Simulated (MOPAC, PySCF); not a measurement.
C3H6O, SMILES `CCC=O` (C–C–C–O torsion 124°), neutral singlet in the gas phase. 

Cartesian coordinates (Å):
SMILES: CCC=O
```xyz
10

C     -1.1243    -0.2860     0.1055
C      0.1436     0.5707     0.1870
C      1.3425    -0.1673    -0.3433
O      2.0623     0.2224    -1.2252
H     -1.3806    -0.5069    -0.9317
H     -1.9687     0.2333     0.5586
H     -0.9955    -1.2350     0.6305
H      0.0371     1.5066    -0.3619
H      0.3504     0.8125     1.2365
H      1.5332    -1.1503     0.1440
```
Charge 0, multiplicity 1.

All levels are single points at this geometry (B3LYP-D3(BJ)/def2-TZVP); Pople sets use spherical d functions. Orbital energies aren't observables, and empty levels follow the basis.

```
level                            HOMO (eV)  LUMO (eV)  gap (eV)  dipole (D)  vertical IE, Delta-SCF (eV)
-------------------------------  ---------  ---------  --------  ----------  ---------------------------
B3LYP-D3(BJ)/def2-TZVP in PySCF      -7.17      -1.00      6.16        2.93                         9.89
M06-2X/def2-TZVP in PySCF            -8.99       0.39      9.38        2.98                        10.07
PBE-D3(BJ)/def2-TZVP in PySCF        -5.79      -1.91      3.88        2.78                         9.63
B3LYP/3-21G in PySCF                 -6.59      -0.35      6.24        2.54                            –
B3LYP/6-31G* in PySCF                -6.81      -0.53      6.28        2.71                         9.71
PBE/6-31G* in PySCF                  -5.39      -1.47      3.92        2.58                         9.45
HF/6-31G* in PySCF                  -11.27       4.19     15.46        3.16                         8.67
AM1 in MOPAC                        -10.54       1.00     11.54        2.55                            –
PM7 in MOPAC                        -10.17       0.67     10.84        3.11                            –
```
